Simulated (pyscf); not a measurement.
`[F][C]([F])([F])[SiH]1[O][SiH2][O]1` + `[H]` [doublet] -> `[O]1[SiH2][O][SiH2]1` + `[F][C]([F])[F]` [doublet], a substitution at Si (doublet surface; C–Si broken, H–Si formed). Single points on ωB97X-D3(BJ)/def2-SVP structures (PySCF, gas phase). Energies in kcal/mol from the separated reactants.

Small-basis levels: PySCF, no dispersion term, spherical d functions. AM1 to PM7: differences of heats of formation from MOPAC, which are fitted to 298 K values and so differ in kind from electronic energies by zero-point and thermal terms. Open shells are spin-unrestricted. 

| level | barrier | reaction energy |
|---|---|---|
| HF/STO-3G | 24.8 | -28.8 |
| HF/6-31G* | 28.3 | -11.3 |
| MP2/6-31G* | 22.3 | +2.2 |
| SVWN5/6-31G* | -5.3 | -1.4 |
| BP86/6-31G* | 1.7 | -10.3 |
| PBE/6-31G* | 3.3 | -5.6 |
| B3LYP/STO-3G | -8.4 | -39.4 |
| B3LYP/6-311+G** | 8.2 | -13.8 |
| PBE/def2-SVP | 2.5 | -7.6 |
| AM1 | 2.5 | -37.4 |
| PM3 | -3.7 | -22.5 |
| PM6 | -0.8 | -15.6 |
| ωB97M-D3(BJ)/def2-TZVP | 11.0 | -8.0 |

Against the last row the barrier runs from -19.4 (B3LYP/STO-3G) to +17.4 kcal/mol (HF/6-31G*). At SVWN5/6-31G*, B3LYP/STO-3G, PM3, PM6 this geometry lies under one side, so the entry may be no barrier of that level: it is a single point on another level's saddle. ωB97M-D3(BJ)/def2-TZVP has limits of its own. On the reactant side the descent ends in a weakly bound complex, 0.2 kcal/mol under the separated species and 10.9 kcal/mol under the saddle at ωB97X-D3(BJ)/def2-TZVP. On the product side the descent ends in a weakly bound complex, 2.2 kcal/mol under the separated species and 20.8 kcal/mol under the saddle at ωB97X-D3(BJ)/def2-TZVP. Abstraction by the radical was not located in this set and often lies lower. Both closed-shell molecules are four-membered Si–O–Si–O rings held by Si–O bonds; the short Si–Si distance across the ring comes from its shape. This is the saddle that the search found; another between the same sides may lie lower. The angle at the attacked Si is 68° (front-side attack).
